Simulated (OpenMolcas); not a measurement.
# doublet MgO+, step by step

Aim: the energy (UHF/STO-3G), then a single-point energy (CASSCF(3,3)/STO-3G), then the energy (CASPT2(3,3)/STO-3G), then the energy (SC-NEVPT2(3,3)/STO-3G), then the energy (MRCI(3,3)/STO-3G) of doublet MgO+. 

The calculation is run with OpenMolcas 26.06.

1 further run of the same task is left out (for a known fault of the program).

## (1) The system as given

MgO+ has 2 atoms, charge +1, and is taken as a doublet. As SMILES of the parent species, `[O]=[Mg]`. Geometry: relaxed at PBE0-D4/def2-TZVP. That shape belongs to the parent species and isn't relaxed for this state.

Bond lengths: O1–Mg2 1.733 Å.

## (2) A single-point energy at UHF/STO-3G (run 1)

The input, struct.xyz:

```xyz
2

O      0.000000     0.000000    -0.045320
Mg     0.000000     0.000000     1.687290
```

The input, step1.inp:

```
&GATEWAY
 BasLib
 $CurrDir
 Coord
 struct.xyz
 Basis
 STO-3G
 Group
 NoSym

&SEWARD

&SCF
 UHF
 Charge
 1
 Spin
 2
 Scramble
 0.25
 PrOrbitals
 1 1
```

The basis set STO-3G is read from a file made from the Basis Set Exchange's data (not shown).

Run with:

```console
export MOLCAS_MEM=1860
pymolcas step1.inp > step1.log
```

The log of the run, cut to the lines that bear on the results:

```text
--- Start Module: gateway ---
[...]
--- Stop Module: gateway /rc=_RC_ALL_IS_WELL_ ---
--- Start Module: seward ---
[...]
      Basis functions           14
--- Stop Module: seward /rc=_RC_ALL_IS_WELL_ ---
--- Start Module: scf ---
[...]
       Convergence after  19 Iterations
[...]
::    Total SCF energy                               -270.7885335607
[...]
      Total spin, S                                     0.6151342086
[...]
      Total electronic charge=   19.000000
      Total            charge=    1.000000
[...]
      Dipole Moment (debye):
      Origin of the operator (angstrom)=    0.0000    0.0000    0.9941
                   X= -9.5528E-05               Y= -1.1926E-04               Z=  6.3775E+00           Total=  6.3775E+00
      Center of Charge (angstrom)
[...]
--- Stop Module: scf /rc=_RC_ALL_IS_WELL_ ---
[...]
```

It took 1.9 s on 1 thread of Arm Neoverse V1, shared host; peak memory 0.37 GiB.

## (3) The energy at CASSCF(3,3)/STO-3G (run 2)

struct.xyz is that of step 2.

The input, step2.input:

```
&GATEWAY
  BasLib
  $CurrDir
  Coord
  struct.xyz
  Basis
  STO-3G
  Group
  NoSym

&SEWARD

&RASSCF
  FileOrb
  $CurrDir/step1.UnaOrb
  Spin
  2
  Nactel
  3 0 0
  Inactive
  8
  Ras2
  3
  OrbListing
  Nothing
```

The basis set STO-3G is read from a file made from the Basis Set Exchange's data (not shown).

Run with:

```console
export MOLCAS_MEM=1860
pymolcas step2.input > step2.log
```

The log of the run, cut to the lines that bear on the results:

```text
--- Start Module: gateway ---
[...]
--- Stop Module: gateway /rc=_RC_ALL_IS_WELL_ ---
--- Start Module: seward ---
[...]
      Basis functions           14
--- Stop Module: seward /rc=_RC_ALL_IS_WELL_ ---
--- Start Module: rasscf ---
[...]
      Number of active orbitals                  3
[...]
      Spin quantum number                      0.5
[...]
      Active orbitals                            3
[...]
      Number of CSFs                             8
[...]
      Number of root(s) required                 1
[...]
      Convergence after 13 iterations
[...]
      printout of CI-coefficients larger than  0.05 for root  1
      energy=    -270.812412
      conf/sym  111     Coeff  Weight
             1  2u0  -0.97057 0.94200
             4  udu   0.10574 0.01118
             6  uud   0.06105 0.00373
             8  0u2  -0.20759 0.04309
      Natural orbitals and occupation numbers for root  1
      sym 1:   1.898906   1.000000   0.101094
      ************************************************************************************************************************
      *                                                    Final results                                                     *
[...]
::    RASSCF root number  1 Total energy:   -270.81241154
[...]
      Total electronic charge=   19.000000
      Total            charge=    1.000000
[...]
      Dipole Moment (debye):
      Origin of the operator (angstrom)=    0.0000    0.0000    0.9941
                   X= -7.4244E-05               Y= -9.8141E-05               Z=  6.1893E+00           Total=  6.1893E+00
      Center of Charge (angstrom)
[...]
--- Stop Module: rasscf /rc=_RC_ALL_IS_WELL_ ---
[...]
```

Run time: 1.8 s. Hardware: 1 thread of Arm Neoverse V1, shared host; peak memory 0.37 GiB.

## (4) The energy at CASPT2(3,3)/STO-3G (run 3)

struct.xyz is that of step 3.

The input, step3.input:

```
&GATEWAY
BASLIB=$CurrDir
COORD=struct.xyz
BASIS=STO-3G
GROUP=NoSym
&SEWARD
&RASSCF
FILEORB=$CurrDir/step2.RasOrb
SPIN=2
NACTEL=3 0 0
INACTIVE=8
RAS2=3
ORBLISTING=Nothing
&CASPT2
IMAGINARY=0.1
FROZEN=2
```

The basis set STO-3G is read from a file made from the Basis Set Exchange's data (not shown).

Run with:

```console
export MOLCAS_MEM=1860
pymolcas step3.input > step3.log
```

The log of the run, cut to the lines that bear on the results:

```text
--- Start Module: gateway ---
[...]
--- Stop Module: gateway /rc=_RC_ALL_IS_WELL_ ---
[...]
      Basis functions           14
[...]
--- Start Module: rasscf ---
[...]
      Number of active orbitals                  3
[...]
      Spin quantum number                      0.5
[...]
      Active orbitals                            3
[...]
      Number of CSFs                             8
[...]
      Number of root(s) required                 1
[...]
      Convergence after  4 iterations
[...]
      printout of CI-coefficients larger than  0.05 for root  1
      energy=    -270.812412
      conf/sym  111     Coeff  Weight
             1  2u0  -0.97057 0.94200
             4  udu   0.10574 0.01118
             6  uud   0.06105 0.00373
             8  0u2  -0.20759 0.04309
      Natural orbitals and occupation numbers for root  1
      sym 1:   1.898908   1.000000   0.101092
      ************************************************************************************************************************
      *                                                    Final results                                                     *
[...]
::    RASSCF root number  1 Total energy:   -270.81241154
[...]
      Total electronic charge=   19.000000
      Total            charge=    1.000000
[...]
      Dipole Moment (debye):
      Origin of the operator (angstrom)=    0.0000    0.0000    0.9941
                   X= -4.8482E-05               Y= -6.6535E-05               Z=  6.1893E+00           Total=  6.1893E+00
      Center of Charge (angstrom)
[...]
--- Stop Module: rasscf /rc=_RC_ALL_IS_WELL_ ---
--- Start Module: caspt2 ---
[...]
 ###    WARNING: User changed nr of frozen orbitals.                         ###
 ###############################################################################
[...]
      E2 (Variational):          -0.0279906788
      Total energy:            -270.8404022197
[...]
      Reference weight:           0.99006
[...]
::    CASPT2 Root  1     Total energy:   -270.84040222
[...]
--- Stop Module: caspt2 /rc=_RC_ALL_IS_WELL_ ---
[...]
```

It took 1.8 s on 1 thread of Arm Neoverse V1, shared host; peak memory 0.37 GiB.

## (5) A single-point energy at SC-NEVPT2(3,3)/STO-3G (run 4)

struct.xyz is that of step 4.

The input, step4.inp:

```
&GATEWAY
BasLib=$CurrDir
Coord=struct.xyz
Basis=STO-3G
Group=NoSym
&SEWARD
&RASSCF
FileOrb=$CurrDir/step2.RasOrb
Spin=2
Nactel=3 0 0
Inactive=8
Ras2=3
OrbListing=Nothing
&CASPT2
SC-NEVPT2
Frozen=2
```

The basis set STO-3G is read from a file made from the Basis Set Exchange's data (not shown).

Run with:

```console
export MOLCAS_MEM=1860
pymolcas step4.inp > step4.log
```

The log of the run, cut to the lines that bear on the results:

```text
--- Start Module: gateway ---
[...]
--- Stop Module: gateway /rc=_RC_ALL_IS_WELL_ ---
[...]
      Basis functions           14
[...]
--- Start Module: rasscf ---
[...]
      Number of active orbitals                  3
[...]
      Spin quantum number                      0.5
[...]
      Active orbitals                            3
[...]
      Number of CSFs                             8
[...]
      Number of root(s) required                 1
[...]
      Convergence after  4 iterations
[...]
      printout of CI-coefficients larger than  0.05 for root  1
      energy=    -270.812412
      conf/sym  111     Coeff  Weight
             1  2u0  -0.97057 0.94200
             4  udu   0.10574 0.01118
             6  uud   0.06105 0.00373
             8  0u2  -0.20759 0.04309
      Natural orbitals and occupation numbers for root  1
      sym 1:   1.898908   1.000000   0.101092
      ************************************************************************************************************************
      *                                                    Final results                                                     *
[...]
::    RASSCF root number  1 Total energy:   -270.81241154
[...]
      Total electronic charge=   19.000000
      Total            charge=    1.000000
[...]
      Dipole Moment (debye):
      Origin of the operator (angstrom)=    0.0000    0.0000    0.9941
                   X= -4.8482E-05               Y= -6.6535E-05               Z=  6.1893E+00           Total=  6.1893E+00
      Center of Charge (angstrom)
[...]
--- Stop Module: rasscf /rc=_RC_ALL_IS_WELL_ ---
--- Start Module: caspt2 ---
[...]
 ###    WARNING: User changed nr of frozen orbitals.                         ###
 ###############################################################################
[...]
      E2 (Variational):          -0.0291079507
[...]
      E2 (Variational):          -0.0288506228
      Total energy:            -270.8412621637
[...]
      Reference weight:           0.98895
[...]
::    SC-NEVPT2 Root  1     Total energy:   -270.84126216
[...]
--- Stop Module: caspt2 /rc=_RC_ALL_IS_WELL_ ---
[...]
```

Wall time 1.8 s (1 thread of Arm Neoverse V1, shared host); peak memory 0.37 GiB.

## (6) A single-point energy at MRCI(3,3)/STO-3G (run 5)

struct.xyz is that of step 5.

The input, step5.inp:

```
>>> EXPORT MOLCAS_PRINT=2

&GATEWAY
  BASLIB=$CurrDir
  COORD=struct.xyz
  BASIS=STO-3G
  GROUP=NoSym

&SEWARD

&RASSCF
  FILEORB=$CurrDir/step2.RasOrb
  SPIN=2
  NACTEL=3 0 0
  INACTIVE=8
  RAS2=3
  ORBLISTING=Nothing

&MOTRA
  LUMORB
  FROZEN=2

&GUGA
  ELECTRONS=15
  SPIN=2
  INACTIVE=6
  ACTIVE=3
  CIALL=1

&MRCI
  SDCI
```

The basis set STO-3G is read from a file made from the Basis Set Exchange's data (not shown).

Run with:

```console
export MOLCAS_MEM=1860
pymolcas step5.inp > step5.log
```

The log of the run, cut to the lines that bear on the results:

```text
--- Start Module: gateway ---
[...]
--- Stop Module: gateway /rc=_RC_ALL_IS_WELL_ ---
[...]
      Basis functions           14
[...]
      Number of active orbitals                  3
[...]
      Spin quantum number                      0.5
[...]
      Active orbitals                            3
[...]
      Number of CSFs                             8
[...]
      Number of root(s) required                 1
[...]
      Convergence after  4 iterations
[...]
      printout of CI-coefficients larger than  0.05 for root  1
      energy=    -270.812412
      conf/sym  111     Coeff  Weight
             1  2u0  -0.97057 0.94200
             4  udu   0.10574 0.01118
             6  uud   0.06105 0.00373
             8  0u2  -0.20759 0.04309
      Natural orbitals and occupation numbers for root  1
      sym 1:   1.898908   1.000000   0.101092
      ************************************************************************************************************************
      *                                                    Final results                                                     *
[...]
::    RASSCF root number  1 Total energy:   -270.81241154
[...]
      Dipole Moment (debye):
      Origin of the operator (angstrom)=    0.0000    0.0000    0.9941
                   X= -4.8482E-05               Y= -6.6535E-05               Z=  6.1893E+00           Total=  6.1893E+00
      Center of Charge (angstrom)
[...]
      *** WARNING: Default frozen orbitals is overwritten by user input.
      *** Default values:   3
[...]
--- Start Module: guga ---
[...]
--- Stop Module: guga /rc=_RC_ALL_IS_WELL_ ---
--- Start Module: mrci ---
[...]
       (But an ACPF correction will be computed)
       USE THE DEFAULT ACPF G-VALUE GFAC=  0.13333333333333333
[...]
                      CI ENERGY:  -270.84740933
[...]
                ACPF CORRECTION:    -0.00089312
[...]
      Total electronic charge=   19.000000
      Total            charge=    1.000000
[...]
     ACPF CORRECTION:     -0.00089312
[...]
  CI State   1     Total energy:   -270.84740933     QDav:     -0.00103458     QACPF:     -0.00089312
[...]
--- Stop Module: mrci /rc=_RC_ALL_IS_WELL_ ---
[...]
```

Run time: 2.2 s. Hardware: 1 thread of Arm Neoverse V1, shared host; peak memory 0.37 GiB.

## (7) Summary of results

| quantity | value |
| --- | --- |
| run 1, UHF/STO-3G: total energy | -270.78853 Eh |
| run 1, UHF/STO-3G: HOMO energy (highest over α and β) | -12.82 eV |
| run 1, UHF/STO-3G: LUMO energy (lowest over α and β) | -1.48 eV |
| run 1, UHF/STO-3G: ⟨S²⟩ | 0.994 |
| run 2, CASSCF(3,3)/STO-3G: total energy | -270.81241 Eh |
| run 3, CASPT2(3,3)/STO-3G: total energy | -270.84040 Eh |
| run 4, SC-NEVPT2(3,3)/STO-3G: total energy | -270.84126 Eh |
| run 5, MRCI(3,3)/STO-3G: total energy | -270.84741 Eh |

What this shows: ⟨S²⟩ (run 1, UHF/STO-3G) is 0.99 where a pure doublet has 0.75: the reference is spin-contaminated.
